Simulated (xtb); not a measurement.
H6Si2, triplet, at the geometry of the source list (a higher spin typed on purpose: for a closed-shell molecule this is an excited state); GFN2-xTB (xtb).

The xtb input:
```
$ xtb coord --gfn 2 --uhf 2 --json

# file coord
$coord
     -2.1673268923       0.2203420661      -0.0325032893  si
      2.1673268923      -0.2203420661       0.0325032893  si
     -3.3807200370      -1.4794665830      -1.8534433830  h
     -2.9644133717       2.7843224720      -0.7163951738  h
     -3.3272407876      -0.3218203590       2.4247075905  h
      2.9644133717      -2.7843224720       0.7163951738  h
      3.3807200370       1.4794665830       1.8534433830  h
      3.3272407876       0.3218203590      -2.4247075905  h
$end
```

It wrote (shortened):

```
   ID    Z sym.   atoms
    1   14 si     1, 2
    2    1 h      3-8

           -------------------------------------------------
          |                Calculation Setup                |
           -------------------------------------------------

           -------------------------------------------------
          |                 G F N 2 - x T B                 |
           -------------------------------------------------

          ...................................................
          :                      SETUP                      :
          :.................................................:
          :  # basis functions                  26          :
          :  # atomic orbitals                  24          :
          :  # shells                           12          :
          :  # electrons                        14          :
          :  max. iterations                   250          :
          :  Hamiltonian                  GFN2-xTB          :
          :  restarted?                      false          :
          :  GBSA solvation                  false          :
          :  PC potential                    false          :
          :  electronic temp.          300.0000000     K    :
          :  accuracy                    1.0000000          :
          :  -> integral cutoff          0.2500000E+02      :
          :  -> integral neglect         0.1000000E-07      :
          :  -> SCF convergence          0.1000000E-05 Eh   :
          :  -> wf. convergence          0.1000000E-03 e    :
          :  Broyden damping             0.4000000          :
          :  net charge                          0          :
          :  unpaired electrons                  2          :
          ...................................................

 iter      E             dE          RMSdq      gap      omega  full diag
   1     -6.3103073 -0.631031E+01  0.794E+00    0.00       0.0  T
   2     -6.3940843 -0.837770E-01  0.492E+00    0.00       1.0  T
   3     -6.3956229 -0.153859E-02  0.256E+00    0.00       1.0  T
   4     -6.3959750 -0.352158E-03  0.876E-01    0.00       1.0  T
   5     -6.3960582 -0.831531E-04  0.104E-01    0.00       1.0  T
   6     -6.3960733 -0.151091E-04  0.626E-02    0.00       1.0  T
   7     -6.3960723  0.985755E-06  0.429E-02    0.00       1.0  T
   8     -6.3960582  0.140475E-04  0.129E-01    0.00       1.0  T
   9     -6.3960723 -0.140645E-04  0.350E-02    0.00       1.0  T
  10     -6.3960732 -0.847203E-06  0.193E-02    0.00       1.8  T
  11     -6.3960735 -0.373286E-06  0.106E-03    0.00      33.5  T
  12     -6.3960735 -0.423689E-09  0.729E-04    0.00      48.5  T
  13     -6.3960735  0.600953E-09  0.113E-03    0.00      31.2  T
  14     -6.3960735 -0.967048E-09  0.297E-05    0.00    1190.5  T

   *** convergence criteria satisfied after 14 iterations ***

 transition dipole moment (au) for excitation:           7           8
     X       Y       Z
   0.0732   0.6616  -0.3819  total (au/Debye):    0.767   1.951
 dE (eV)             :    4.518
 oscillator strength :  0.92193E-01

         :::::::::::::::::::::::::::::::::::::::::::::::::::::
         ::                     SUMMARY                     ::
         :::::::::::::::::::::::::::::::::::::::::::::::::::::
         :: total energy              -6.334321509580 Eh    ::
         :: gradient norm              0.019616490839 Eh/a0 ::
         :: HOMO-LUMO gap              0.000331570497 eV    ::
         ::.................................................::
         :: SCC energy                -6.396071765974 Eh    ::
         :: -> isotropic ES            0.010120249798 Eh    ::
         :: -> anisotropic ES          0.002661481280 Eh    ::
         :: -> anisotropic XC          0.000732118263 Eh    ::
         :: -> dispersion             -0.004088637433 Eh    ::
         :: repulsion energy           0.061750256394 Eh    ::
         :: add. restraining           0.000000000000 Eh    ::
         :: total charge              -0.000000000170 e     ::
         :::::::::::::::::::::::::::::::::::::::::::::::::::::

           -------------------------------------------------
          |                Property Printout                |
           -------------------------------------------------

    * Orbital Energies and Occupations

         #    Occupation            Energy/Eh            Energy/eV
      -------------------------------------------------------------
         1        2.0000           -0.7301468             -19.8683
         2        2.0000           -0.6306982             -17.1622
         3        2.0000           -0.4256584             -11.5828
         4        2.0000           -0.4256495             -11.5825
         5        2.0000           -0.4184834             -11.3875
         6        2.0000           -0.4184761             -11.3873
         7        1.0000           -0.3582565              -9.7487
         8        0.5016           -0.1922359              -5.2310 (HOMO)
         9        0.4984           -0.1922237              -5.2307 (LUMO)
        10                         -0.1708595              -4.6493
        11                         -0.1514313              -4.1207
        12                         -0.1514311              -4.1206
        13                         -0.1106077              -3.0098
        14                         -0.0803417              -2.1862
        15                         -0.0803363              -2.1861
        16                         -0.0174450              -0.4747
        17                         -0.0174373              -0.4745
        18                          0.3517471               9.5715
        19                          0.6539617              17.7952
       ...                                ...                  ...
        24                          0.7907646              21.5178
      -------------------------------------------------------------
                  HL-Gap            0.0000122 Eh            0.0003 eV
             Fermi-level           -0.2901425 Eh           -7.8952 eV

     #   Z          covCN         q      C6AA      α(0)
     1  14 si       3.697     0.330   101.484    19.294
     2  14 si       3.697     0.330   101.484    19.294
     3   1 h        0.918    -0.110     5.927     3.808
     4   1 h        0.918    -0.110     5.924     3.807
     5   1 h        0.918    -0.110     5.925     3.807
     6   1 h        0.918    -0.110     5.924     3.807
     7   1 h        0.918    -0.110     5.927     3.808
     8   1 h        0.918    -0.110     5.925     3.807

 Mol. C6AA /au·bohr⁶  :       1195.798818
 Mol. C8AA /au·bohr⁸  :      48567.065348
 Mol. α(0) /au        :         61.431995

Wiberg/Mayer (AO) data.
largest (>0.10) Wiberg bond orders for each atom

 ---------------------------------------------------------------------------
     #   Z sym  total        # sym  WBO       # sym  WBO       # sym  WBO
 ---------------------------------------------------------------------------
     1  14 si   3.368 --     3 h    0.869     5 h    0.869     4 h    0.869
                             2 si   0.716
     2  14 si   3.368 --     7 h    0.869     8 h    0.869     6 h    0.869
                             1 si   0.716
     3   1 h    0.969 --     1 si   0.869
     4   1 h    0.969 --     1 si   0.869
     5   1 h    0.969 --     1 si   0.869
     6   1 h    0.969 --     2 si   0.869
     7   1 h    0.969 --     2 si   0.869
     8   1 h    0.969 --     2 si   0.869
 ---------------------------------------------------------------------------

Topologies differ in total number of bonds
Writing topology from bond orders to xtbtopo.mol

molecular dipole:
                 x           y           z       tot (Debye)
 q only:        0.000      -0.000       0.000
   full:        0.000      -0.000       0.000       0.000
molecular quadrupole (traceless):
                xx          xy          yy          xz          yz          zz
 q only:       -1.613       0.245       0.794      -0.037       0.003       0.818
  q+dip:       -2.029       0.306       1.000      -0.047       0.004       1.029
   full:        0.360      -0.058      -0.179       0.008       0.003      -0.181

           -------------------------------------------------
          | TOTAL ENERGY               -6.334321509580 Eh   |
          | GRADIENT NORM               0.019616490839 Eh/α |
          | HOMO-LUMO GAP               0.000331570497 eV   |
           -------------------------------------------------

normal termination of xtb
```
